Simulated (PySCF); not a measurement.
Species: β–propiolactone, C3H4O2.
Cartesian coordinates in Å at the PBE0-D3(BJ)/def2-SVP level; atoms count from 1:
```xyz
9
C3H4O2 angstrom
O      1.9338   -0.6767   -1.1472
C      0.9104   -0.4493   -0.5948
C      0.2751    0.7008    0.1741
C     -0.9010   -0.2679    0.2871
O     -0.1681   -1.2669   -0.4577
H      0.7974    0.9584    1.1057
H      0.1153    1.6086   -0.4236
H     -1.8209    0.0203   -0.2414
H     -1.1421   -0.6272    1.2978
```

Computed, not measured: core-valence-separated Tamm–Dancoff BHandHLYP/aug-pcX-1 (pcseg-1 on H) in PySCF, non-relativistic, gas phase, PBE0-D3(BJ)/def2-SVP geometry. No empirical shift is added; at this level the pattern usually sits a few eV under experiment.

The lowest roots of each edge with f over 0.003 (five at most, numbered afresh; weaker and dark ones are left out), with transition dipoles (au) in the frame of the coordinates:

```
root  edge  E (eV)       f       μx       μy       μz
   1     C  285.22  0.0857   0.0418  -0.0400   0.0944
   2     C  285.90  0.0107  -0.0147   0.0141  -0.0335
   3     C  286.20  0.0134   0.0261   0.0349   0.0033
   4     C  286.70  0.0166  -0.0425   0.0081   0.0221
   5     C  286.73  0.0665   0.0409  -0.0734  -0.0492
   6     O  529.73  0.0459  -0.0224   0.0215  -0.0507
   7     O  532.92  0.0226   0.0157  -0.0151   0.0354
   8     O  533.74  0.0414   0.0422  -0.0237  -0.0288
   9     O  534.33  0.0065   0.0054   0.0207   0.0064
  10     O  534.48  0.0030  -0.0086  -0.0124  -0.0014
```

Problem. Molecules are fixed in this frame and the field points along z. What effective strengths 3 f cos²θ do the roots have (θ between field and μ)?

Solution. root 1 (C2): 0.187, root 2 (C3): 0.024, root 3 (C3): 0.000, root 4 (C3): 0.010, root 5 (C4): 0.051, root 6 (O1): 0.100, root 7 (O5): 0.049, root 8 (O5): 0.032, root 9 (O1): 0.002, root 10 (O1): 0.000. Root 1 is the strongest. Averaged over all orientations cos²θ is 1/3, which gives f back.

Cost: the PySCF run behind this (9 atoms in its input) took 28 s on one thread (processor not recorded).
